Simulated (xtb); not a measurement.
C₃H₃, charge -1, triplet, geometry from GFN2-xTB of the parent state (a higher spin typed on purpose: for a closed-shell molecule this is an excited state); xtb with GFN1-xTB.

xtb was given this input:
```
$ xtb mol.xyz --gfn 1 --chrg -1 --uhf 2 --json

# file mol.xyz
6

C     -0.00058846    -0.06735310     0.13145175
C      0.01272709     0.42165409     1.28692893
C     -0.00916618    -0.23508926    -1.20054090
H      0.00817204    -0.08669387     2.25254432
H      0.90933867    -0.33006222    -1.78374476
H     -0.93534543    -0.29851433    -1.77583821
```

What the program printed (banner, timings and long lists left out):

```
   ID    Z sym.   atoms
    1    6 C      1-3
    2    1 H      4-6

           -------------------------------------------------
          |                Calculation Setup                |
           -------------------------------------------------

           -------------------------------------------------
          |                 G F N 1 - x T B                 |
           -------------------------------------------------

          ...................................................
          :                      SETUP                      :
          :.................................................:
          :  # basis functions                  18          :
          :  # atomic orbitals                  18          :
          :  # shells                           12          :
          :  # electrons                        16          :
          :  # halogen bonds                     0          :
          :  max. iterations                   250          :
          :  Hamiltonian                  GFN1-xTB          :
          :  restarted?                      false          :
          :  GBSA solvation                  false          :
          :  PC potential                    false          :
          :  electronic temp.          300.0000000     K    :
          :  accuracy                    1.0000000          :
          :  -> integral cutoff          0.2500000E+02      :
          :  -> integral neglect         0.1000000E-07      :
          :  -> SCF convergence          0.1000000E-05 Eh   :
          :  -> wf. convergence          0.2000000E-04 e    :
          :  Broyden damping             0.4000000          :
          :  net charge                         -1          :
          :  unpaired electrons                  2          :
          ...................................................

 iter      E             dE          RMSdq      gap      omega  full diag
   1     -8.0114580 -0.801146E+01  0.109E+01    0.24       0.0  T
   2     -8.0282473 -0.167893E-01  0.649E+00    0.06       1.0  T
   3     -8.0163625  0.118848E-01  0.210E+00    0.31       1.0  T
   4     -8.0329921 -0.166296E-01  0.252E-01    0.13       1.0  T
   5     -8.0331405 -0.148376E-03  0.851E-02    0.13       1.0  T
   6     -8.0331453 -0.484231E-05  0.253E-02    0.14       1.6  T
   7     -8.0331467 -0.141143E-05  0.729E-03    0.14       5.6  T
   8     -8.0331467 -0.241968E-07  0.197E-03    0.14      20.8  T
[...]
         :: total energy              -7.865120826573 Eh    ::
[...]
        10        0.0670            0.0867046               2.3594 (LUMO)
        11                          0.1126385               3.0651
        12                          0.1592942               4.3346
        13                          0.1679562               4.5703
        14                          0.4910304              13.3616
        15                          0.5750932              15.6491
        16                          0.5936148              16.1531
        17                          0.7233626              19.6837
        18                          1.3468625              36.6500
      -------------------------------------------------------------
                  HL-Gap            0.0050040 Eh            0.1362 eV
             Fermi-level           -0.0193562 Eh           -0.5267 eV

  Mulliken/CM5 charges         n(s)   n(p)   n(d)
     1C    -0.22081 -0.23171   1.057  3.163  0.000
     2C    -0.44055 -0.48860   1.101  3.339  0.000
     3C    -0.14259 -0.23778   1.019  3.124  0.000
     4H    -0.04313  0.00837   1.043  0.000  0.000
     5H    -0.07646 -0.02514   1.076  0.000  0.000
     6H    -0.07646 -0.02514   1.076  0.000  0.000

Wiberg/Mayer (AO) data.
largest (>0.10) Wiberg bond orders for each atom

 ---------------------------------------------------------------------------
     #   Z sym  total        # sym  WBO       # sym  WBO       # sym  WBO
 ---------------------------------------------------------------------------
     1   6 C    3.513 --     2 C    1.894     3 C    1.535
     2   6 C    3.163 --     1 C    1.894     4 H    0.982     3 C    0.243
     3   6 C    3.717 --     1 C    1.535     6 H    0.962     5 H    0.962
                             2 C    0.243
     4   1 H    1.007 --     2 C    0.982
     5   1 H    1.037 --     3 C    0.962
     6   1 H    1.037 --     3 C    0.962
 ---------------------------------------------------------------------------

Topologies differ in total number of bonds
Writing topology from bond orders to xtbtopo.mol

 dipole moment from electron density (au)
     X       Y       Z
  -0.0080  -0.3112  -0.6274  total (Debye):    1.780

           -------------------------------------------------
          | TOTAL ENERGY               -7.865120826573 Eh   |
          | GRADIENT NORM               0.216205618574 Eh/α |
          | HOMO-LUMO GAP               0.136165394741 eV   |
           -------------------------------------------------

normal termination of xtb
```
